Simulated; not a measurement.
The input, for the program:

```yaml
crystal:
  periodic: [false, false, false]
  atoms:
    - {symbol: Ge, position_ang: [0.050000, 0.666292, -0.908126]}
    - {symbol: H, position_ang: [0.000000, 0.666292, -1.208126]}
    - {symbol: H, position_ang: [0.000000, 0.666292, 1.208126]}
basis:
  gaussian: {orbitals: 6-31G}
total_charge: 1
magnetization: {spin_polarized: false, initial_magnetization: 1}
correlation: {active_space: {window: {electrons: 7, orbitals: 5}}}
scf: {lower_state_search: off}
```

```sh
$ dft run in.yaml --threads 1 --pin off --events-out ev --progress --plain --max-ram 2393MiB
```

(1) One thing in this input was set wrong on purpose, beside settings that are merely unusual. What is the gravest fault, and what does the program do?

Results:

(1) Atoms on top of each other. How the run ends: converged.
```
these checks for a lower state are left out or cut short: stability, starts, cluster_reference, orbital_swaps, neighbouring_geometries, increment
314 factors; integrals over basis functions are off by at most 2.6e-4 eV
mean field evaluation 1: about -56205.6362 eV, gradient 3.4e1 eV
mean field evaluation 2: about -56205.6439 eV, gradient 3.4e1 eV
mean field evaluation 4: about -56206.5203 eV, gradient 1.1e0 eV
mean field evaluation 8: about -56206.5245 eV, gradient 1.2e-5 eV
mean field -56206.52453698 eV, -2065.5516785833 hartree, gradient 2.3e-6 eV, S^2 0.750000; 0 other end points of the search recorded, 0 dependent functions left out
reference -56206.52453698 eV, -2065.5516785833 hartree; 17, 16 occupied and 16, 17 virtual orbitals, 314 factors
state -56206.78274720 eV, -2065.5611676338 hartree
Total energy: -56206.78274720 eV, -2065.5611676338 hartree
Checks for a lower state left out: stability, starts, cluster_reference, orbital_swaps, neighbouring_geometries, increment
```

Timing: the run behind this (3 atoms in its input) took 1.5 s of wall time on one thread of Intel Xeon at 2.5 GHz. The host was shared, and the program was a development build.
